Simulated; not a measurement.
Consider the substitution at a C–C bond: `CCC(C)O` + `C=C(O)Cl` → `C=C(Cl)OCC` + ethanol.

Program: an electronic-structure code. Geometries: PBE0-D4/def2-TZVP. ΔE: electronic, gas phase. CCSD(T)/CBS is the MP2 limit (def2-TZVPP, def2-QZVPP) plus CCSD(T) − MP2 in def2-TZVPP, frozen cores. DFT in def2-TZVPP. One conformer a species, not always the lowest.

| species | r2SCAN-D4 energy (Eh) |
| --- | --- |
| `CCC(C)O` | -233.62754 |
| `C=C(O)Cl` | -613.37868 |
| `C=C(Cl)OCC` | -691.97533 |
| `CCO` | -155.01475 |

(1) Work out ΔE.

Largest T1 diagnostic among the species: 0.011.

## Answers

(1) ΔE = (-691.97533) + (-155.01475) − (-233.62754) − (-613.37868) = 0.01614 Eh = +42.4 kJ/mol. CCSD(T)/CBS gives +45.9 kJ/mol.

In def2-TZVPP, CCSD(T) changes the Hartree–Fock value by +12.0 kJ/mol (the triples alone add +0.1 kJ/mol) and MP2 changes it by +16.5 kJ/mol. From PBE to PBE0 (25 % exact exchange), in def2-TZVPP and without D4, ΔE moves by +3.7 kJ/mol.

Wall-clock times of runs on species here: PBE0-D4/def2-TZVP vibrational analysis (3 runs), 44 s to 2.1 min each. They ran on 2 to 4 threads of Intel Xeon 6975P-C or Intel Xeon Platinum 8559C (where recorded). Some shared hosts; development build.
